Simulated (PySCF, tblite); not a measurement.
# PH3S: protonation

Wanted: protonation for PH3S (`[PH3]=S`).

Computed with tblite 0.8.0 and PySCF 2.14.0 and routines of our own; the level stands in each step. Atoms count from 0.

## Step 1: The starting structure

5 atoms, charge 0, multiplicity 1; geometry from: start built from the parent or by distance geometry.

## Step 2: Relaxing the molecule with GFN2-xTB

What the job is given:

```
{"job": {"kind": "relax", "xc": "GFN2-xTB", "basis": "xTB"}, "charge": 0, "multiplicity": 1}
P     -0.054700    -0.006700    -0.027300
S      1.633600    -0.156900    -0.130000
H     -0.408900    -0.131700     1.341500
H     -0.397900     1.305700    -0.507200
H     -0.754800    -1.004700    -0.711300
```

The run is started by

```sh
$ OMP_NUM_THREADS=1 python redox_run.py task.json out
```

One launch serves the whole session: the jobs run in the order shown.

Output:

```text
step      E/eV     max force
  0    -196.90371   16.304
  1    -197.76832    5.580
  2    -198.11349    4.060
  3    -198.15852    6.195
  4    -198.40730    1.212
  5    -198.46187    0.705
  6    -198.57390    1.411
  7    -198.60119    0.861
  8    -198.61774    0.149
  9    -198.61858    0.150
 10    -198.61930    0.064
 11    -198.61946    0.046
 12    -198.61961    0.055
 13    -198.61981    0.080
 14    -198.62000    0.065
 15    -198.62007    0.025
 16    -198.62008    0.005
```

Step by step:

```tsv
step	energy from step 0 (eV)	largest force (eV/Å)
0	0.0000	16.3044
1	-0.8646	5.5803
2	-1.2098	4.0598
3	-1.2548	6.1954
4	-1.5036	1.2119
5	-1.5582	0.7051
6	-1.6702	1.4114
7	-1.6975	0.8611
8	-1.7140	0.1486
9	-1.7149	0.1501
10	-1.7156	0.0638
11	-1.7158	0.0461
12	-1.7159	0.0546
13	-1.7161	0.0797
14	-1.7163	0.0649
15	-1.7164	0.0245
16	-1.7164	0.0055
```

Distances of close pairs at the start and the end, largest changes first:

```tsv
bond	before (Å)	after (Å)	change (Å)
P0–S1	1.698	1.914	+0.216
P0–H3	1.439	1.394	-0.045
P0–H2	1.419	1.394	-0.025
P0–H4	1.398	1.394	-0.004
```

The end geometry stands in the next job.

## Step 3: Vibrational analysis with GFN2-xTB

What the job is given:

```
{"job": {"kind": "ir", "xc": "GFN2-xTB", "basis": "xTB"}, "charge": 0, "multiplicity": 1}
P      0.015903    -0.000809    -0.007625
S      1.910396    -0.214417    -0.174624
H     -0.546082    -0.073254     1.266269
H     -0.552041     1.196036    -0.441344
H     -0.810932    -0.901851    -0.677046
```

Output:

```text
mode    cm-1     km/mol
  1     608.9      6.90
  2     609.4      6.94
  3     749.9      7.01
  4    1051.7     12.42
  5    1053.1     12.06
  6    1056.4    356.40
  7    2277.4    154.68
  8    2280.0     81.38
  9    2281.3     86.82
ZPE 71.585  H(298)-E 82.798  G(298)-E 9.014 kJ/mol  S 247.48 J/(mol K)
```

Which atoms move in the most intense modes:

```tsv
cm⁻¹	km/mol	atoms
609	6.9	H2 46 %, H4 26 %, H3 15 %, P0 11 %
750	7.0	S1 51 %, P0 40 %
1052	12.4	H2 47 %, H4 38 %, H3 13 %
1053	12.1	H3 49 %, H4 27 %, H2 22 %
1056	356.4	H3 32 %, H4 30 %, H2 26 %, P0 11 %
2277	154.7	H2 54 %, H4 34 %, H3 10 %
2280	81.4	H4 58 %, H2 38 %
2281	86.8	H3 87 %
```

## Step 4: Optimising the geometry at PBE0-D3(BJ)/def2-SVP

What the job is given:

```
{"job": {"xc": "PBE0", "basis": "def2-SVP", "d3": "d3bj", "grid": 1, "kind": "geom"}, "charge": 0, "multiplicity": 1}
P      0.015903    -0.000809    -0.007625
S      1.910396    -0.214417    -0.174624
H     -0.546082    -0.073254     1.266269
H     -0.552041     1.196036    -0.441344
H     -0.810932    -0.901851    -0.677046
```

Output:

```text
step   0  E = -740.83090578  max force = 0.013302
step   1  E = -740.83241345  max force = 0.005720
step   2  E = -740.83247657  max force = 0.000633
step   3  E = -740.83247717  max force = 0.000026
optimisation converged
```

It took 2.6 s on 1 thread of Arm Neoverse V1, shared host.

Step by step:

```tsv
step	energy from step 0 (eV)	largest force component (eV/Å)
0	0.0000	0.6840
1	-0.0410	0.2941
2	-0.0427	0.0326
3	-0.0428	0.0013
```

Distances of close pairs at the start and the end, largest changes first:

```tsv
bond	before (Å)	after (Å)	change (Å)
P0–H3	1.394	1.427	+0.033
P0–H4	1.394	1.427	+0.032
P0–H2	1.394	1.427	+0.032
P0–S1	1.914	1.934	+0.020
```

The next job starts from the end point, and lists it.

```tsv
at the end point	value
point group (found at 0.08 Å tolerance)	C3v
rotational constants (GHz, main isotopes)	106.3, 7.306, 7.306
dipole moment (D)	3.72
```

## Step 5: Harmonic vibrations (PH₃S): PBE0-D3(BJ)/def2-SVP

What the job is given:

```
{"job": {"xc": "PBE0", "basis": "def2-SVP", "d3": "d3bj", "grid": 2, "kind": "hessian"}, "charge": 0, "multiplicity": 1}
P      0.025427    -0.001255    -0.008298
S      1.938362    -0.219106    -0.186813
H     -0.550128    -0.074720     1.294914
H     -0.563937     1.221497    -0.447117
H     -0.830000    -0.920315    -0.685504
```

Output:

```text
coarse grid: 5112 points
cycle   1  E = -740.7140751971  dE =  1.396e-01  |g| = 3.495e-01  |ddm| = 2.108e+00
cycle   2  E = -740.6186061413  dE =  9.547e-02  |g| = 6.295e-01  |ddm| = 1.731e+00
cycle   3  E = -740.7604773132  dE = -1.419e-01  |g| = 2.491e-02  |ddm| = 1.141e+00
cycle   4  E = -740.7606000400  dE = -1.227e-04  |g| = 1.557e-02  |ddm| = 4.907e-02
cycle   5  E = -740.7606767428  dE = -7.670e-05  |g| = 5.550e-04  |ddm| = 1.958e-02
cycle   6  E = -740.7606768533  dE = -1.105e-07  |g| = 1.958e-04  |ddm| = 1.643e-03
final grid: 39792 points
cycle   7  E = -740.8324680023  dE = -6.441e-06  |g| = 2.873e-03  |ddm| = 1.860e-02
cycle   8  E = -740.8324683967  dE = -3.944e-07  |g| = 2.538e-03  |ddm| = 9.484e-03
cycle   9  E = -740.8324704648  dE = -2.068e-06  |g| = 5.068e-04  |ddm| = 5.154e-03
cycle  10  E = -740.8324705549  dE = -9.014e-08  |g| = 5.249e-05  |ddm| = 8.061e-04
cycle  11  E = -740.8324705558  dE = -8.899e-10  |g| = 8.217e-06  |ddm| = 6.066e-05
cycle  12  E = -740.8324705558  dE = -3.035e-11  |g| = 1.509e-06  |ddm| = 1.679e-05
converged SCF energy = -740.8324705558

mode    cm-1
  1     698.3
  2     726.0
  3     726.1
  4    1108.3
  5    1108.4
  6    1148.8
  7    2385.4
  8    2385.5
  9    2406.1
ZPE 75.921  H(298)-E 86.854  G(298)-E 13.354 kJ/mol  S 246.52 J/(mol K)
```

Run time: 10 s. Hardware: 1 thread of Arm Neoverse V1, shared host.

Zero-point energy 75.92 kJ/mol (xTB gave 71.58).

## Step 6: Single point (PH₃S): wB97X-D3(BJ)/def2-TZVP

Geometry: PBE0-D3(BJ)/def2-SVP.

What the job is given:

```
{"job": {"kind": "sp", "xc": "wB97X", "basis": "def2-TZVP", "d3": "d3bj", "grid": 2}, "charge": 0, "multiplicity": 1}
P      0.025427    -0.001255    -0.008298
S      1.938362    -0.219106    -0.186813
H     -0.550128    -0.074720     1.294914
H     -0.563937     1.221497    -0.447117
H     -0.830000    -0.920315    -0.685504
```

Output:

```text
coarse grid: 5112 points
cycle   1  E = -741.3312714262  dE =  1.112e-01  |g| = 4.275e-01  |ddm| = 1.688e+00
cycle   2  E = -741.3521829095  dE = -2.091e-02  |g| = 4.116e-01  |ddm| = 7.861e-01
cycle   3  E = -741.3982878175  dE = -4.610e-02  |g| = 2.708e-02  |ddm| = 3.593e-01
cycle   4  E = -741.3985327749  dE = -2.450e-04  |g| = 7.895e-03  |ddm| = 3.040e-02
cycle   5  E = -741.3985689012  dE = -3.613e-05  |g| = 1.993e-03  |ddm| = 1.438e-02
cycle   6  E = -741.3985705038  dE = -1.603e-06  |g| = 7.069e-04  |ddm| = 3.029e-03
final grid: 39792 points
cycle   7  E = -741.4037444188  dE = -9.261e-06  |g| = 1.240e-03  |ddm| = 1.035e-02
cycle   8  E = -741.4037447327  dE = -3.139e-07  |g| = 6.678e-04  |ddm| = 1.627e-03
cycle   9  E = -741.4037448031  dE = -7.043e-08  |g| = 7.152e-05  |ddm| = 5.917e-04
cycle  10  E = -741.4037448054  dE = -2.273e-09  |g| = 1.801e-05  |ddm| = 1.543e-04
converged SCF energy = -741.4037448054
```

Run time: 1.1 s. Hardware: 1 thread of Arm Neoverse V1, shared host.

## Step 7: Relaxing the molecule with GFN2-xTB

This step treats PH4S+, `[PH3+]S`.

What the job is given:

```
{"job": {"kind": "relax", "xc": "GFN2-xTB", "basis": "xTB"}, "charge": 1, "multiplicity": 1}
P      0.041700    -0.007400    -0.013600
S      1.927600    -0.210500    -0.209800
H     -0.532700    -0.082300     1.298100
H     -0.566400     1.236100    -0.467700
H     -0.833200    -0.924200    -0.674200
H      3.259500    -0.563400    -0.307700
```

Output:

```text
step      E/eV     max force
  0    -197.41832    4.280
  1    -197.75439    3.085
  2    -198.23034    3.398
  3    -198.61934    4.182
  4    -198.84347    3.246
  5    -199.24220    1.435
  6    -199.37993    1.211
  7    -199.46465    1.388
  8    -199.59074    1.371
  9    -199.71370    0.893
 10    -199.74143    0.793
 11    -199.76586    0.590
 12    -199.78307    0.501
 13    -199.84655    0.474
 14    -199.88606    0.617
 15    -199.90516    0.407
 16    -199.91231    0.201
 17    -199.91356    0.176
 18    -199.91809    0.228
 19    -199.92075    0.204
 20    -199.92201    0.081
 21    -199.92215    0.021
 22    -199.92218    0.021
 23    -199.92220    0.020
 24    -199.92226    0.032
 25    -199.92234    0.044
 26    -199.92243    0.035
 27    -199.92249    0.022
 28    -199.92252    0.022
 29    -199.92255    0.023
 30    -199.92261    0.036
 31    -199.92270    0.041
 32    -199.92282    0.040
 33    -199.92293    0.047
 34    -199.92302    0.041
 35    -199.92310    0.026
 36    -199.92314    0.018
 37    -199.92315    0.010
 38    -199.92316    0.010
```

Step by step: (not every step is listed)

```tsv
step	energy from step 0 (eV)	largest force (eV/Å)
0	0.0000	4.2798
1	-0.3361	3.0849
2	-0.8120	3.3978
3	-1.2010	4.1815
4	-1.4252	3.2456
5	-1.8239	1.4351
6	-1.9616	1.2113
7	-2.0463	1.3884
8	-2.1724	1.3708
10	-2.3231	0.7932
12	-2.3648	0.5015
14	-2.4677	0.6168
16	-2.4940	0.2008
18	-2.4998	0.2278
20	-2.5037	0.0810
22	-2.5039	0.0209
24	-2.5039	0.0316
26	-2.5041	0.0348
28	-2.5042	0.0223
30	-2.5043	0.0365
32	-2.5045	0.0402
33	-2.5046	0.0472
34	-2.5047	0.0410
35	-2.5048	0.0262
36	-2.5048	0.0185
37	-2.5048	0.0101
38	-2.5048	0.0102
```

Close pairs (by a distance rule), those that changed most:

```tsv
bond	before (Å)	after (Å)	change (Å)
P0–S1	1.907	2.038	+0.131
P0–H3	1.457	1.375	-0.081
P0–H2	1.434	1.383	-0.051
P0–H4	1.429	1.383	-0.046
S1–H5	1.381	1.346	-0.036
```

The next job starts from the end point, and lists it.

## Step 8: Harmonic vibrations with GFN2-xTB

What the job is given:

```
{"job": {"kind": "ir", "xc": "GFN2-xTB", "basis": "xTB"}, "charge": 1, "multiplicity": 1}
P      0.075379     0.029136    -0.042222
S      2.052174     0.320292    -0.441777
H     -0.211858    -0.187721     1.293012
H     -0.570828     1.185959    -0.410698
H     -0.506688    -1.006885    -0.750126
H      2.458248    -0.892366    -0.023095
```

Output:

```text
mode    cm-1     km/mol
  1     216.1     42.42
  2     537.1     17.15
  3     560.6      7.14
  4     581.9      3.78
  5     792.9     16.13
  6     908.0    136.07
  7     967.0      2.74
  8     981.7     19.68
  9    2302.0     28.56
 10    2332.2      1.22
 11    2384.5      2.20
 12    2456.2      3.08
ZPE 89.840  H(298)-E 103.174  G(298)-E 22.338 kJ/mol  S 271.13 J/(mol K)
```

The strongest bands and the atoms that carry them (share of the mass-weighted mode):

```tsv
cm⁻¹	km/mol	atoms
216	42.4	H5 71 %
537	17.1	H3 44 %, H5 17 %, H2 14 %, H4 14 %
561	7.1	S1 45 %, P0 44 %
582	3.8	H2 42 %, H4 42 %
793	16.1	H5 63 %, H4 13 %, H2 13 %
908	136.1	H3 42 %, H4 21 %, H2 20 %, H5 10 %
982	19.7	H2 45 %, H4 43 %
2302	28.6	H5 95 %
```

## Step 9: Optimising the geometry at PBE0-D3(BJ)/def2-SVP

This step treats PH4S+, `[PH3+]S`.

Settings changed since step 8:

```diff
@@ -1,2 +1,2 @@
-{"job": {"kind": "ir", "xc": "GFN2-xTB", "basis": "xTB"}, "charge": 1, "multiplicity": 1}
+{"job": {"xc": "PBE0", "basis": "def2-SVP", "d3": "d3bj", "grid": 1, "kind": "geom"}, "charge": 1, "multiplicity": 1}
 P      0.075379     0.029136    -0.042222
```

Output:

```text
step   0  E = -741.15300488  max force = 0.014569
step   1  E = -741.15456263  max force = 0.003741
step   2  E = -741.15465284  max force = 0.000365
step   3  E = -741.15465414  max force = 0.000141
optimisation converged
```

Run time: 2.9 s. Hardware: 1 thread of Arm Neoverse V1, shared host.

Step by step:

```tsv
step	energy from step 0 (eV)	largest force component (eV/Å)
0	0.0000	0.7492
1	-0.0424	0.1924
2	-0.0448	0.0188
3	-0.0449	0.0073
```

Close pairs (by a distance rule), those that changed most:

```tsv
bond	before (Å)	after (Å)	change (Å)
P0–H3	1.375	1.410	+0.034
P0–H2	1.383	1.414	+0.031
P0–H4	1.383	1.414	+0.031
P0–S1	2.038	2.052	+0.014
S1–H5	1.346	1.358	+0.013
```

The final coordinates are the input of the step that follows.

```tsv
at the end point	value
point group (found at 0.08 Å tolerance)	Cs
rotational constants (GHz, main isotopes)	72.496, 6.537, 6.389
```

## Step 10: Harmonic vibrations (PH₄S+): PBE0-D3(BJ)/def2-SVP

What the job is given:

```
{"job": {"xc": "PBE0", "basis": "def2-SVP", "d3": "d3bj", "grid": 2, "kind": "hessian"}, "charge": 1, "multiplicity": 1}
P      0.083207     0.026340    -0.046715
S      2.073029     0.337269    -0.438639
H     -0.221417    -0.201519     1.314811
H     -0.576058     1.212420    -0.428184
H     -0.505810    -1.032186    -0.775522
H      2.442904    -0.893802    -0.000226
```

Output:

```text
coarse grid: 5728 points
cycle   1  E = -741.0535949619  dE =  3.558e-01  |g| = 2.817e-01  |ddm| = 2.168e+00
cycle   2  E = -741.0498116086  dE =  3.783e-03  |g| = 3.138e-01  |ddm| = 7.846e-01
cycle   3  E = -741.0828668186  dE = -3.306e-02  |g| = 3.047e-02  |ddm| = 4.602e-01
cycle   4  E = -741.0831360796  dE = -2.693e-04  |g| = 7.741e-03  |ddm| = 5.812e-02
cycle   5  E = -741.0831553219  dE = -1.924e-05  |g| = 1.179e-03  |ddm| = 1.280e-02
cycle   6  E = -741.0831558198  dE = -4.979e-07  |g| = 2.902e-04  |ddm| = 1.697e-03
final grid: 45160 points
cycle   7  E = -741.1546598787  dE = -7.093e-06  |g| = 2.942e-03  |ddm| = 1.973e-02
cycle   8  E = -741.1546606263  dE = -7.475e-07  |g| = 2.453e-03  |ddm| = 7.948e-03
cycle   9  E = -741.1546624722  dE = -1.846e-06  |g| = 2.293e-04  |ddm| = 3.785e-03
cycle  10  E = -741.1546624893  dE = -1.703e-08  |g| = 4.640e-05  |ddm| = 3.464e-04
cycle  11  E = -741.1546624899  dE = -6.549e-10  |g| = 1.402e-05  |ddm| = 7.331e-05
cycle  12  E = -741.1546624900  dE = -6.503e-11  |g| = 2.433e-06  |ddm| = 2.212e-05
converged SCF energy = -741.1546624900

mode    cm-1
  1     244.0
  2     562.0
  3     606.4
  4     679.5
  5     912.2
  6    1026.0
  7    1053.3
  8    1099.0
  9    2486.9
 10    2516.2
 11    2548.4
 12    2673.1
ZPE 98.136  H(298)-E 110.926  G(298)-E 30.883 kJ/mol  S 268.47 J/(mol K)
```

It took 14 s on 1 thread of Arm Neoverse V1, shared host.

Zero-point energy 98.14 kJ/mol (xTB gave 89.84).

## Step 11: Single point (PH4S+): wB97X-D3(BJ)/def2-TZVP

Geometry: PBE0-D3(BJ)/def2-SVP.

What the job is given:

```
{"job": {"kind": "sp", "xc": "wB97X", "basis": "def2-TZVP", "d3": "d3bj", "grid": 2}, "charge": 1, "multiplicity": 1}
P      0.083207     0.026340    -0.046715
S      2.073029     0.337269    -0.438639
H     -0.221417    -0.201519     1.314811
H     -0.576058     1.212420    -0.428184
H     -0.505810    -1.032186    -0.775522
H      2.442904    -0.893802    -0.000226
```

Output:

```text
coarse grid: 5728 points
cycle   1  E = -741.6603051746  dE =  3.523e-01  |g| = 4.118e-01  |ddm| = 1.721e+00
cycle   2  E = -741.7044532396  dE = -4.415e-02  |g| = 2.764e-01  |ddm| = 5.748e-01
cycle   3  E = -741.7227077716  dE = -1.825e-02  |g| = 3.570e-02  |ddm| = 2.246e-01
cycle   4  E = -741.7230327464  dE = -3.250e-04  |g| = 1.094e-02  |ddm| = 4.194e-02
cycle   5  E = -741.7230690025  dE = -3.626e-05  |g| = 2.572e-03  |ddm| = 1.015e-02
cycle   6  E = -741.7230725184  dE = -3.516e-06  |g| = 5.745e-04  |ddm| = 3.649e-03
final grid: 45160 points
cycle   7  E = -741.7277989730  dE = -1.047e-05  |g| = 1.684e-03  |ddm| = 1.005e-02
cycle   8  E = -741.7277994543  dE = -4.813e-07  |g| = 9.517e-04  |ddm| = 1.814e-03
cycle   9  E = -741.7277995887  dE = -1.344e-07  |g| = 7.674e-05  |ddm| = 7.490e-04
cycle  10  E = -741.7277995916  dE = -2.922e-09  |g| = 2.716e-05  |ddm| = 1.759e-04
converged SCF energy = -741.7277995916
```

Wall time 1.3 s (1 thread of Arm Neoverse V1, shared host).

## Step 12: Protonation: wB97X-D3(BJ)/def2-TZVP

This step combines the energies above: geometries from PBE0-D3(BJ)/def2-SVP, zero-point and thermal terms from PBE0-D3(BJ)/def2-SVP.

What the job is given:

```
{"job": {"kind": "pa", "geom": {"xc": "PBE0", "basis": "def2-SVP", "d3": "d3bj", "grid": 1}, "hess": 1, "level": {"xc": "wB97X", "basis": "def2-TZVP", "d3": "d3bj"}}, "charge": 0, "multiplicity": 1}
P      0.025427    -0.001255    -0.008298
S      1.938362    -0.219106    -0.186813
H     -0.550128    -0.074720     1.294914
H     -0.563937     1.221497    -0.447117
H     -0.830000    -0.920315    -0.685504
```

Output (the driver's rows laid out field by field):

```text
protonation site by site, wB97X-D3(BJ)/def2-TZVP // PBE0-D3(BJ)/def2-SVP

row 1
  formula                 H4PS
  charge                  1
  multiplicity            1
  smiles                  [PH3+]S
  kept                    yes
  pieces                  1
  point_group             Cs
  atom                    1
  element                 S
  electronic              850.81
  enthalpy                832.93
  free_energy             806.99
  share_gas               1.0
```

Energy given off on adding a proton (kJ/mol, gas phase, 298 K for the thermal columns):

```tsv
site	product	electronic	enthalpy	free energy
S1	[PH3+]S	850.8	832.9	807.0
```

## Step 13: Single point (PH₃S): wavefunction

Geometry: PBE0-D3(BJ)/def2-SVP.

What the job is given:

```
{"job": {"kind": "sp", "xc": "CCSD(T)", "basis": "ma-def2-TZVP", "grid": 2}, "charge": 0, "multiplicity": 1}
P      0.025427    -0.001255    -0.008298
S      1.938362    -0.219106    -0.186813
H     -0.550128    -0.074720     1.294914
H     -0.563937     1.221497    -0.447117
H     -0.830000    -0.920315    -0.685504
```

Method: wavefunction single point, frozen core, gas phase.

Output:

```text
final grid: 39792 points
cycle   1  E = -739.9682007798  dE =  1.302e-01  |g| = 4.202e-01  |ddm| = 1.559e+00
cycle   2  E = -740.0210427570  dE = -5.284e-02  |g| = 2.491e-01  |ddm| = 6.681e-01
cycle   3  E = -740.0393013844  dE = -1.826e-02  |g| = 3.834e-02  |ddm| = 2.554e-01
cycle   4  E = -740.0400983857  dE = -7.970e-04  |g| = 1.006e-02  |ddm| = 4.411e-02
cycle   5  E = -740.0401553257  dE = -5.694e-05  |g| = 1.737e-03  |ddm| = 1.401e-02
cycle   6  E = -740.0401572437  dE = -1.918e-06  |g| = 4.138e-04  |ddm| = 3.235e-03
cycle   7  E = -740.0401573278  dE = -8.413e-08  |g| = 1.305e-04  |ddm| = 5.935e-04
cycle   8  E = -740.0401573396  dE = -1.174e-08  |g| = 2.770e-05  |ddm| = 3.111e-04
cycle   9  E = -740.0401573404  dE = -7.919e-10  |g| = 8.505e-06  |ddm| = 9.731e-05
converged SCF energy = -740.0401573404
E(HF, exact integrals) = -740.0402032622
E(MP2) = -740.3664925967
E(CCSD) = -740.4032900203
E(CCSD(T)) = -740.4197777881
T1 diagnostic = 0.0133
```

Wall time 16 s (1 thread of Arm Neoverse V1, shared host).

## Step 14: Single point (PH4S+): wavefunction

Geometry: PBE0-D3(BJ)/def2-SVP.

What the job is given:

```
{"job": {"kind": "sp", "xc": "CCSD(T)", "basis": "ma-def2-TZVP", "grid": 2}, "charge": 1, "multiplicity": 1}
P      0.083207     0.026340    -0.046715
S      2.073029     0.337269    -0.438639
H     -0.221417    -0.201519     1.314811
H     -0.576058     1.212420    -0.428184
H     -0.505810    -1.032186    -0.775522
H      2.442904    -0.893802    -0.000226
```

With the program's defaults for keys left out, this is: wavefunction single point, frozen core, gas phase.

Output:

```text
final grid: 45160 points
cycle   1  E = -740.2840874939  dE =  3.527e-01  |g| = 4.378e-01  |ddm| = 1.624e+00
cycle   2  E = -740.3550672423  dE = -7.098e-02  |g| = 1.867e-01  |ddm| = 4.959e-01
cycle   3  E = -740.3648421318  dE = -9.775e-03  |g| = 4.253e-02  |ddm| = 1.699e-01
cycle   4  E = -740.3658078076  dE = -9.657e-04  |g| = 1.170e-02  |ddm| = 4.926e-02
cycle   5  E = -740.3658871514  dE = -7.934e-05  |g| = 3.076e-03  |ddm| = 1.250e-02
cycle   6  E = -740.3658936983  dE = -6.547e-06  |g| = 7.314e-04  |ddm| = 4.773e-03
cycle   7  E = -740.3658941008  dE = -4.025e-07  |g| = 1.678e-04  |ddm| = 1.404e-03
cycle   8  E = -740.3658941257  dE = -2.488e-08  |g| = 3.938e-05  |ddm| = 3.410e-04
cycle   9  E = -740.3658941268  dE = -1.143e-09  |g| = 1.140e-05  |ddm| = 7.460e-05
converged SCF energy = -740.3658941268
E(HF, exact integrals) = -740.3659453411
E(MP2) = -740.6800039610
E(CCSD) = -740.7239958647
E(CCSD(T)) = -740.7383430476
T1 diagnostic = 0.0121
```

It took 21 s on 1 thread of Arm Neoverse V1, shared host.

## Step 15: Protonation: CCSD(T)/ma-def2-TZVP

This step combines the energies above: geometries from PBE0-D3(BJ)/def2-SVP, zero-point and thermal terms from PBE0-D3(BJ)/def2-SVP.

What the job is given:

```
{"job": {"kind": "pa", "geom": {"xc": "PBE0", "basis": "def2-SVP", "d3": "d3bj", "grid": 1}, "hess": 1, "level": {"xc": "CCSD(T)", "basis": "ma-def2-TZVP"}}, "charge": 0, "multiplicity": 1}
P      0.025427    -0.001255    -0.008298
S      1.938362    -0.219106    -0.186813
H     -0.550128    -0.074720     1.294914
H     -0.563937     1.221497    -0.447117
H     -0.830000    -0.920315    -0.685504
```

Output (the driver's rows laid out field by field):

```text
protonation site by site, CCSD(T)/ma-def2-TZVP // PBE0-D3(BJ)/def2-SVP

row 1
  formula                 H4PS
  charge                  1
  multiplicity            1
  smiles                  [PH3+]S
  kept                    yes
  pieces                  1
  point_group             Cs
  atom                    1
  element                 S
  electronic              836.39
  enthalpy                818.52
  free_energy             792.58
  share_gas               1.0
```

Run time: 38 s. Hardware: 1 thread of Arm Neoverse V1, shared host.

Energy given off on adding a proton (kJ/mol, gas phase, 298 K for the thermal columns):

```tsv
site	product	electronic	enthalpy	free energy
S1	[PH3+]S	836.4	818.5	792.6
```

(Continued in part 2 of 2.)
